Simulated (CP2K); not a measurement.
# C4H11N (tert-butylamine) at PM6, part 2 of 2

CP2K 2026.2. The steps go on from the part before.

**3. The doublet cation, same level**

Contents of molecule.inp:

```
&GLOBAL
  PROJECT molecule
  RUN_TYPE ENERGY
  PRINT_LEVEL MEDIUM
&END GLOBAL

&FORCE_EVAL
  METHOD Quickstep
  &DFT
    CHARGE 1
    MULTIPLICITY 2
    UNRESTRICTED_KOHN_SHAM T
    &QS
      METHOD PM6
      EPS_DEFAULT 1.0E-10
      &SE
        &COULOMB
          CUTOFF [angstrom] 50
          RC_RANGE [angstrom] 0
        &END COULOMB
        &EXCHANGE
          CUTOFF [angstrom] 50
          RC_RANGE [angstrom] 0
        &END EXCHANGE
      &END SE
    &END QS
    &POISSON
      PERIODIC NONE
      POISSON_SOLVER ANALYTIC
    &END POISSON
    &SCF
      SCF_GUESS ATOMIC
      EPS_SCF 1.0E-06
      MAX_SCF 150
      ADDED_MOS 8
      &DIAGONALIZATION
        ALGORITHM STANDARD
      &END DIAGONALIZATION
      &MIXING
        METHOD DIRECT_P_MIXING
        ALPHA 0.4
      &END MIXING
    &END SCF
    &PRINT
      &MOMENTS
        PERIODIC F
        REFERENCE COM
        MAX_MOMENT 1
      &END MOMENTS
      &MO ON
        ENERGIES T
        OCCUPATION_NUMBERS T
        NDIGITS 6
        &EACH
          QS_SCF 0
        &END EACH
        ADD_LAST NUMERIC
      &END MO
      &HIRSHFELD OFF
      &END HIRSHFELD
    &END PRINT
  &END DFT
  &SUBSYS
    &CELL
      ABC [angstrom] 12 11.7 11.9
      PERIODIC NONE
    &END CELL
    &COORD
      C     -0.239600     0.658600    -1.338700
      C     -0.060500     0.097800     0.065900
      C      1.355300     0.368900     0.557100
      C     -0.325800    -1.408700     0.058800
      N     -0.977400     0.822100     0.947900
      H     -0.050800     1.733700    -1.344200
      H     -1.260100     0.490800    -1.696400
      H      0.443500     0.177300    -2.042300
      H      1.492100    -0.009500     1.574800
      H      1.554700     1.442100     0.564700
      H      2.092300    -0.121800    -0.082800
      H     -0.212700    -1.824800     1.064200
      H      0.365500    -1.938200    -0.603300
      H     -1.344000    -1.619200    -0.281400
      H     -0.896300     0.471000     1.896000
      H     -1.936300     0.660000     0.659900
    &END COORD
    &TOPOLOGY
      &CENTER_COORDINATES
      &END CENTER_COORDINATES
    &END TOPOLOGY
  &END SUBSYS
&END FORCE_EVAL
```

On the command line:

```bash
$ OMP_NUM_THREADS=1 cp2k.psmp molecule.inp > molecule.out
```

Log:

```text
CP2K| version string:                                       CP2K version 2026.2
 CP2K| Input file name                                              molecule.inp

 GLOBAL| Basis set file name                                           BASIS_SET
 GLOBAL| Potential file name                                           POTENTIAL
 GLOBAL| Coordinate file name                                      __STD_INPUT__
 GLOBAL| Method name                                                        CP2K
 GLOBAL| Project name                                                   molecule
 GLOBAL| Run type                                                         ENERGY
 GLOBAL| FFT library                                                       FFTW3
 GLOBAL| Diagonalization library                                       ScaLAPACK
 GLOBAL| Global print level                                               MEDIUM
 GLOBAL| Total number of message passing processes                             1
 GLOBAL| Number of threads for this process                                    1
 GLOBAL| CPU model name                                                  UNKNOWN

 CELL| Volume [angstrom^3]:                                          1670.760000
 CELL| Vector a [angstrom]:      12.000     0.000     0.000   |a| =    12.000000
 CELL| Vector b [angstrom]:       0.000    11.700     0.000   |b| =    11.700000
 CELL| Vector c [angstrom]:       0.000     0.000    11.900   |c| =    11.900000
 CELL| Angle (b,c), alpha [degree]:                                    90.000000
 CELL| Angle (a,c), beta  [degree]:                                    90.000000
 CELL| Angle (a,b), gamma [degree]:                                    90.000000
 CELL| Numerically orthorhombic:                                             YES
 CELL| Periodicity                                                          NONE

 GENERATE|  Preliminary Number of Bonds generated:                             0
 GENERATE|  Achieved consistency in connectivity generation.

                                   2008 - 2015

 SEMIEMPIRICAL|                             Coulomb Integral cutoff/taper values
 SEMIEMPIRICAL| Cutoff [a.u.]                                             94.486
 SEMIEMPIRICAL| Taper  [a.u.]                                             94.486
 SEMIEMPIRICAL| Range  [a.u.]                                              0.000

 SEMIEMPIRICAL|                            Exchange Integral cutoff/taper values
 SEMIEMPIRICAL| Cutoff [a.u.]                                             94.486
 SEMIEMPIRICAL| Taper  [a.u.]                                             94.486
 SEMIEMPIRICAL| Range  [a.u.]                                              0.000

 ATOMIC KIND INFORMATION

  1. Atomic kind: C                                     Number of atoms:       4

     Orbital Basis Set                                             Carbon_STO-6G

       Number of orbital shell sets:                                           2
       Number of orbital shells:                                               2
       Number of primitive Cartesian functions:                               12
       Number of Cartesian basis functions:                                    4
       Number of spherical basis functions:                                    4
       Norm type:                                                              2

     AE Potential information for                                         Carbon
       Gaussian exponent of the core charge distribution:               3.373250
       Electronic configuration (s p d ...):                       2   2   0   0

  2. Atomic kind: N                                     Number of atoms:       1

     Orbital Basis Set                                           Nitrogen_STO-6G

       Number of orbital shell sets:                                           2
       Number of orbital shells:                                               2
       Number of primitive Cartesian functions:                               12
       Number of Cartesian basis functions:                                    4
       Number of spherical basis functions:                                    4
       Norm type:                                                              2

     AE Potential information for                                       Nitrogen
       Gaussian exponent of the core charge distribution:               3.555556
       Electronic configuration (s p d ...):                       2   3   0   0

  3. Atomic kind: H                                     Number of atoms:      11

     Orbital Basis Set                                           Hydrogen_STO-6G

       Number of orbital shell sets:                                           1
       Number of orbital shells:                                               1
       Number of primitive Cartesian functions:                                6
       Number of Cartesian basis functions:                                    1
       Number of spherical basis functions:                                    1
       Norm type:                                                              2

     AE Potential information for                                       Hydrogen
       Gaussian exponent of the core charge distribution:              12.500000
       Electronic configuration (s p d ...):                       1   0   0   0

 MOLECULE KIND INFORMATION

 All atoms are their own molecule, skipping detailed information

 TOTAL NUMBERS AND MAXIMUM NUMBERS

  Total number of            - Atomic kinds:                                   3
                             - Atoms:                                         16
                             - Shell sets:                                    21
                             - Shells:                                        21
                             - Primitive Cartesian functions:                126
                             - Cartesian basis functions:                     31
                             - Spherical basis functions:                     31

  Maximum angular momentum of the orbital basis functions:                     1

 MODULE QUICKSTEP: ATOMIC COORDINATES IN ANGSTROM

   Atom Kind Element         X             Y             Z       Z(eff)     Mass
      1    1 C     6      5.682400      6.610850      4.684450   4.0000  12.0107
      2    1 C     6      5.861500      6.050050      6.089050   4.0000  12.0107
      3    1 C     6      7.277300      6.321150      6.580250   4.0000  12.0107
      4    1 C     6      5.596200      4.543550      6.081950   4.0000  12.0107
      5    2 N     7      4.944600      6.774350      6.971050   5.0000  14.0067
      6    3 H     1      5.871200      7.685950      4.678950   1.0000   1.0079
[... 8 lines of this table left out ...]
     15    3 H     1      5.025700      6.423250      7.919150   1.0000   1.0079
     16    3 H     1      3.985700      6.612250      6.683050   1.0000   1.0079

 SCF PARAMETERS         Density guess:                                    ATOMIC
                        --------------------------------------------------------
                        max_scf:                                             150
                        max_scf_history:                                       0
                        max_diis:                                              4
                        --------------------------------------------------------
                        eps_scf:                                        1.00E-06
                        eps_scf_history:                                0.00E+00
                        eps_diis:                                       1.00E-01
                        eps_eigval:                                     1.00E-05
                        --------------------------------------------------------
                        level_shift [a.u.]:                             0.000000
                        added MOs                                         8    8
                        --------------------------------------------------------
                        Mixing method:                           DIRECT_P_MIXING
                        --------------------------------------------------------
                        No outer SCF

 PW_GRID| Information for grid number                                          1
 PW_GRID| Cutoff [a.u.]                                                      1.0
 PW_GRID| spherical cutoff:                                                   NO
 PW_GRID|   Bounds   1             -6       5                Points:          12
 PW_GRID|   Bounds   2             -4       4                Points:           9
 PW_GRID|   Bounds   3             -6       5                Points:          12
 PW_GRID| Volume element (a.u.^3)   8.700         Volume (a.u.^3)     11274.8475
 PW_GRID| Grid span                                                    FULLSPACE

 POISSON| Solver                                                        ANALYTIC
 POISSON| Periodicity                                                       NONE

 Extrapolation method: initial_guess

 Spin 1

 Number of electrons:                                                         16
 Number of occupied orbitals:                                                 16
 Number of molecular orbitals:                                                24

 Spin 2

 Number of electrons:                                                         15
 Number of occupied orbitals:                                                 15
 Number of molecular orbitals:                                                23

 Number of orbital functions:                                                 31
 Number of independent orbital functions:                                     31

 SCF WAVEFUNCTION OPTIMIZATION

  Step     Update method      Time    Convergence         Total energy    Change
  ------------------------------------------------------------------------------
     1 P_Mix/Diag. 0.40E+00    0.0     0.40539265       -19.9387133701 -1.99E+01
     2 P_Mix/Diag. 0.40E+00    0.0     0.24655935       -23.1520854791 -3.21E+00
     3 P_Mix/Diag. 0.40E+00    0.0     0.16237525       -25.5410400924 -2.39E+00
     4 P_Mix/Diag. 0.40E+00    0.0     0.11181003       -27.1445602641 -1.60E+00
     5 P_Mix/Diag. 0.40E+00    0.0     0.07849159       -28.1696385722 -1.03E+00
     6 DIIS/Diag.  0.40E-02    0.0     0.10798177       -28.8082256974 -6.39E-01
     7 P_Mix/Diag. 0.40E+00    0.0     0.00304197       -29.8049261399 -9.97E-01
     8 DIIS/Diag.  0.26E-03    0.0     0.00250750       -29.8049506265 -2.45E-05
     9 DIIS/Diag.  0.53E-03    0.0     0.00110359       -29.8050104411 -5.98E-05
    10 DIIS/Diag.  0.71E-03    0.0     0.00063017       -29.8049949046  1.55E-05
    11 DIIS/Diag.  0.60E-03    0.0     0.00028854       -29.8050042367 -9.33E-06
    12 DIIS/Diag.  0.66E-03    0.0     0.00335196       -29.8050002211  4.02E-06
    13 DIIS/Diag.  0.32E-04    0.0     0.00016069       -29.8050251163 -2.49E-05
    14 DIIS/Diag.  0.13E-04    0.0     0.00007223       -29.8050251615 -4.52E-08
    15 DIIS/Diag.  0.55E-05    0.0     0.00002879       -29.8050251703 -8.73E-09
    16 DIIS/Diag.  0.81E-06    0.0     0.00000399       -29.8050251721 -1.89E-09
    17 DIIS/Diag.  0.29E-06    0.0     0.00000130       -29.8050251722 -6.21E-11
    18 DIIS/Diag.  0.16E-06    0.0     0.00000033       -29.8050251722 -8.09E-12

  *** SCF run converged in    18 steps ***

  Core-core repulsion energy [eV]:                           2806.37966545743302
  Core Hamiltonian energy [eV]:                             -1274.14956177176691
  Two-electron integral energy [eV]:                        -4686.53216900249117
  Electronic energy [eV]:                                   -3617.41564627301295

  Total energy [eV]:                                         -811.03598081557982

  Atomic reference energy [eV]:                               818.86933081696418
  Heat of formation [kcal/mol]:                               180.64135670310981

 MO| ALPHA EIGENVALUES AND OCCUPATION NUMBERS
 MO|
 MO|  Index      Eigenvalue [a.u.]        Eigenvalue [eV]             Occupation
 MO|      1              -1.445825             -39.342895               1.000000
 MO|      2              -1.228119             -33.418817               1.000000
 MO|      3              -1.093930             -29.767345               1.000000
 MO|      4              -1.090816             -29.682613               1.000000
 MO|      5              -0.949751             -25.844037               1.000000
 MO|      6              -0.896146             -24.385371               1.000000
[... 16 lines of this table left out ...]
 MO|     23               0.022115               0.601779               0.000000
 MO|     24               0.025637               0.697625               0.000000
 MO| Sum:                                                              16.000000
 MO| E(Fermi):           -0.630654 a.u.        -17.160980 eV
 MO| Band gap:            0.490906 a.u.         13.358233 eV

 MO| BETA EIGENVALUES AND OCCUPATION NUMBERS
 MO|
 MO|  Index      Eigenvalue [a.u.]        Eigenvalue [eV]             Occupation
 MO|      1              -1.396482             -38.000218               1.000000
 MO|      2              -1.209124             -32.901933               1.000000
 MO|      3              -1.089432             -29.644941               1.000000
 MO|      4              -1.089170             -29.637827               1.000000
 MO|      5              -0.936257             -25.476848               1.000000
 MO|      6              -0.874404             -23.793734               1.000000
[... 15 lines of this table left out ...]
 MO|     22              -0.016638              -0.452741               0.000000
 MO|     23               0.022798               0.620356               0.000000
 MO| Sum:                                                              15.000000
 MO| E(Fermi):           -0.631374 a.u.        -17.180573 eV
 MO| Band gap:            0.323646 a.u.          8.806858 eV

 POPULATION ANALYSIS

 # Atom  Element  Kind  Atomic population (alpha,beta)   Net charge  Spin moment
      1     C        1           2.269178     2.258983    -0.528160     0.010195
      2     C        1           1.884500     1.941925     0.173575    -0.057424
      3     C        1           2.269195     2.259001    -0.528196     0.010194
      4     C        1           2.301927     2.191472    -0.493399     0.110455
      5     N        2           2.947805     1.948202     0.103993     0.999603
      6     H        3           0.403896     0.403786     0.192319     0.000110
[... 8 lines of this table left out ...]
     15     H        3           0.358036     0.389886     0.252078    -0.031851
     16     H        3           0.358034     0.389880     0.252087    -0.031846
 # Total charge and spin        16.000000    15.000000     1.000000

 SE_DIPOLE| Dipole type                                             non-periodic
 SE_DIPOLE| Moment [a.u.]           1.16972985      -0.16736079      -1.00972639
 SE_DIPOLE| Moment [Debye]          2.97315643      -0.42538866      -2.56646825
 SE_DIPOLE| Derivative [a.u.]       0.00000000       0.00000000       0.00000000

 ENERGY| Total FORCE_EVAL ( QS ) energy [hartree]            -29.805025172219210

 MEMORY| Estimated peak process memory [MiB]                                 138

 -------------------------------------------------------------------------------
 ----                             MULTIGRID INFO                            ----
 -------------------------------------------------------------------------------
 total grid count     :           930              cutoff [a.u.]            1.00

 -------------------------------------------------------------------------------
 -                                                                             -
 -                                T I M I N G                                  -
 -                                                                             -
 -------------------------------------------------------------------------------
 SUBROUTINE                       CALLS  ASD         SELF TIME        TOTAL TIME
                                MAXIMUM       AVERAGE  MAXIMUM  AVERAGE  MAXIMUM
 CP2K                                 1  1.0    0.003    0.003    0.069    0.069
 qs_energies                          1  2.0    0.000    0.000    0.062    0.062
 scf_env_do_scf                       1  3.0    0.000    0.000    0.059    0.059
 scf_env_do_scf_inner_loop           18  4.0    0.001    0.001    0.059    0.059
 qs_scf_new_mos                      18  5.0    0.000    0.000    0.042    0.042
 calculate_dm_sparse                 36  6.0    0.000    0.000    0.025    0.025
 cp_dbcsr_plus_fm_fm_t               36  7.0    0.000    0.000    0.024    0.024
 dbcsr_multiply_generic              36  8.0    0.001    0.001    0.019    0.019
 qs_ks_update_qs_env                 18  5.0    0.000    0.000    0.014    0.014
 rebuild_ks_matrix                   18  6.0    0.000    0.000    0.013    0.013
 build_se_fock_matrix                18  7.0    0.000    0.000    0.013    0.013
 build_fock_matrix_coulomb           18  8.0    0.003    0.003    0.009    0.009
 make_m2s                            72  9.0    0.001    0.001    0.009    0.009
 dbcsr_complete_redistribute        108  8.3    0.004    0.004    0.007    0.007
 copy_dbcsr_to_fm                    36  6.0    0.000    0.000    0.006    0.006
 -------------------------------------------------------------------------------

 -------------------------------------------------------------------------------
```

Wall time 0.3 s (1 thread of Arm Neoverse V1, shared host).

**4. Results**

The summary covers parts 1 to 2.

At PM6:

| quantity | value |
| --- | --- |
| singlet C4H11N: total energy | -30.13161 Eh |
| singlet C4H11N: dipole moment | 1.84 D |
| singlet C4H11N: HOMO energy | -9.41 eV |
| singlet C4H11N: LUMO energy | 3.75 eV |
| singlet C4H11N: HOMO–LUMO gap | 13.16 eV |
| singlet C4H11N: heat of formation | -24.3 kcal/mol |
| doublet cation: total energy | -29.80503 Eh |
| doublet cation: HOMO energy (highest over α and β) | -17.16 eV |
| doublet cation: LUMO energy (lowest over α and β) | -8.37 eV |
| doublet cation: heat of formation | 180.6 kcal/mol |
| vertical ionisation energy (to the doublet cation) | 8.887 eV |

What this shows: The vertical ionisation energy comes to 8.89 eV (205 kcal/mol).
